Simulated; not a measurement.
The input:
Input:
```yaml
crystal:
  periodic: [false, false, false]
  atoms:
    - {symbol: B, position_ang: [0.00409589, 0.01392452, 0.00870572]}
    - {symbol: Cl, position_ang: [1.75461390, -0.24874663, -0.43087965]}
    - {symbol: Cl, position_ang: [-0.68171649, -0.74958120, 1.51644082]}
    - {symbol: Cl, position_ang: [-1.07410209, 0.99423238, -1.08812167]}
basis:
  gaussian:
    orbitals: STO-3G
total_charge: -1
magnetization: {spin_polarized: true, initial_magnetization: 5}
correlation: {method: mp2}
```

What does this run give for the number of basis functions, total energy, SCF-reference <S^2>?


```
Quantity                          Result
-------------------------  -------------
number of basis functions             32
total energy               -1387.2385 Eh
SCF-reference <S^2>                8.751
```

The input sets five unpaired electrons, so this is a sextet, a highly excited state of the BCl3 anion, whose ground state is a doublet. A gas-phase anion may not be bound at this level; its values then depend on the basis.
